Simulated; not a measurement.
Born–Oppenheimer molecular dynamics of AlH$_{6}$NO (9 atoms, charge 0, multiplicity 1). It starts at the highest image of a converged band. Of that band: The profile has 2 maxima (images 2, 4) with wells between them (image 3): this band takes more than one step, which may be the mechanism or a detour left from its start path. A vibrational analysis at the climbing image gives one clearly imaginary mode, 1205i cm⁻¹: a first-order saddle point. Another band between the same ends, with other settings, climbed to 0.481 eV only, so this may not be the lowest route.

All numbers below come from an electronic-structure code, RKS B3LYP-D4/def2-SVP.

```
ensemble                      : NVE (velocity Verlet)
time step                     : 0.5 fs
steps asked                   : 200
starting velocities drawn for : 100 K
seed                          : 6677
```

First frame:

```xyz
9
Properties=species:S:1:pos:R:3
Al 0.018 0.393 -0.096
H -0.165 -0.411 1.501
N 1.608 0.132 -0.858
H 2.513 0.090 -0.400
H 1.707 -0.173 -1.821
H -1.296 0.307 -0.959
O 0.028 1.741 1.224
H 0.818 2.254 1.449
H -0.044 0.635 1.728
```

(1) How far do the bonds stretch over the last three quarters of this one trajectory? (Pairs bonded in most of those frames.)

Answers

(1) 
```
  bond  mean (Å)  spread (Å)  shortest  longest
Al1–H2     1.599       0.040      1.54     1.67
Al1–N3     1.812       0.016      1.79     1.84
Al1–H6     1.599       0.021      1.56     1.64
Al1–O7     2.254       0.108      2.00     2.37
 N3–H4     1.020       0.012      1.00     1.04
 N3–H5     1.018       0.009      1.00     1.03
 O7–H8     0.969       0.013      0.95     0.99
 O7–H9     0.970       0.020      0.94     1.00
```

Mean temperature of the second half: 302 K. The conserved energy stayed within 0.11 meV per atom of its start (net change 0.058 meV per atom), so the integration is sound. The kinetic energy rose, since the run started high on the potential surface and went downhill. A run of 0.1 ps of so small a system gives no equilibrium averages. The orbitals stay closed-shell, which can raise the energy where a bond breaks towards radicals; this wasn't checked here.

Time of the run: 8.2 min on 1 thread of Arm Neoverse V1 (shared host), peak memory 0.14 GiB.
